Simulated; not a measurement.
Job for the program: R-r2SCAN/def2-TZVPPD on NH3 (SMILES N) with ghost functions, monomers drawn apart or pushed together. Files ending in .json are basis or fitting sets from the Basis Set Exchange.

Input:
```yaml
crystal:
  periodic: [false, false, false]
  atoms:
    - {symbol: N, position_ang: [-0.31427800, 0.02623652, 0.01268526]}
    - {symbol: H, position_ang: [-1.18799914, 0.43655034, -0.29924487]}
    - {symbol: H, position_ang: [0.43631362, 0.58911489, -0.37307976]}
    - {symbol: H, position_ang: [-0.24708554, -0.89372789, -0.40943434]}
basis:
  gaussian:
    orbitals: def2-TZVPPD.json
    ghost_atoms:
      - {symbol: C, position_ang: [-0.16635423, -0.10804611, 2.95722227]}
      - {symbol: N, position_ang: [-0.11028754, -0.15889579, 4.10240351]}
      - {symbol: H, position_ang: [-0.21980917, -0.05970222, 1.87326139]}
hamiltonian:
  xc: {name: r2SCAN}
scf: {lower_state_search: off}
```

The log:

```
WARN dft: RAYON_NUM_THREADS=1 ignored (pool sized by the plan → 1); use --threads N
Functional definition: r2SCAN
these checks for a lower state are left out or cut short: stability, starts, cluster_reference, orbital_swaps, neighbouring_geometries, increment
integrals: 0.05 GiB planned
741 factors; their error is unknown
mean field: 0.57 GiB planned
mean field evaluation 1: about -1532.0109 eV, gradient 6.1e1 eV
mean field evaluation 2: about -1518.3118 eV, gradient 9.2e1 eV
mean field evaluation 4: about -1538.8084 eV, gradient 1.0e0 eV
mean field evaluation 8: about -1538.8042 eV, gradient 2.8e-1 eV
mean field evaluation 16: about -1538.8043 eV, gradient 1.6e-6 eV
mean field -1538.80431873 eV, -56.5500156741 hartree, gradient 1.6e-6 eV, S^2 0.000000; 0 other end points of the search recorded, 0 dependent functions left out
reference -1538.80433318 eV, -56.5500162052 hartree; 5, 5 occupied and 174, 174 virtual orbitals, 741 factors
Total energy: -1538.80433318 eV, -56.5500162052 hartree
Checks for a lower state left out: stability, starts, cluster_reference, orbital_swaps, neighbouring_geometries, increment
```

Self-consistency was reached.

Cost: roughly 2.0 core-seconds.
